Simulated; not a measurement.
Born–Oppenheimer molecular dynamics of C₂H₇FN₂ (12 atoms, charge 0, multiplicity 1). It starts from a relaxed structure.

Theory: RKS B3LYP-D4/STO-3G.

- ensemble: NVE (velocity Verlet)
- time step: 0.5 fs
- steps asked: 500
- starting velocities drawn for: 100 K
- masses: H 2.014 u
- seed: 521329

First frame:

```xyz
12
Properties=species:S:1:pos:R:3
N -1.304 -0.606 0.097
C 0.076 -0.509 0.721
C 0.816 0.709 0.004
N 0.473 0.736 -1.479
F 0.386 1.915 0.589
H -1.877 0.158 0.556
H -1.740 -1.494 0.475
H 0.618 -1.447 0.500
H 0.069 -0.357 1.821
H 1.925 0.599 0.125
H 1.111 0.000 -1.902
H -0.476 0.242 -1.472
```

Task: What does the run give?

Result: The run went to its last step.

| Property | Result |
| --- | --- |
| steps done | 500 |
| time covered | 250 fs |
| mean temperature over the second half | 54 K |
| spread of the potential energy over the second half | 1.1 meV per atom |
| mean potential energy of the second half above the start | 5.0 meV per atom |

The conserved energy stayed within 0.033 meV per atom of its start (net change 0.015 meV per atom), so the integration is sound. The temperature averaged 0.54 of the 100 K drawn at the start: a run that starts near a minimum puts about half its kinetic energy into the potential. A run of 0.25 ps of so small a system gives no equilibrium averages. Limits of this set-up: minimal basis.

Task: What happens to the structure?

Result: The same pairs are bonded in the first frame and the last. Pairs count as bonded within 1.25 times the sum of covalent radii (0.12 Å more for H–H). Another seed would give other details.

Task: How do temperature and energy run in time?

Result: 
```csv
time (fs),T (K),potential energy less start (eV),conserved less start (meV/atom)
0.0,100,0.000,0.00
20.5,56,0.058,0.02
41.0,50,0.064,0.02
61.5,57,0.056,0.01
82.0,40,0.078,0.03
102.5,30,0.091,0.02
123.0,40,0.078,0.02
143.5,30,0.091,0.03
164.0,55,0.058,0.02
184.5,50,0.065,0.02
205.0,61,0.050,0.02
225.5,59,0.053,0.02
246.0,58,0.055,0.02
```

Time of the run: 17 min on 1 thread of Arm Neoverse V1, on a shared host, peak memory 0.19 GiB.
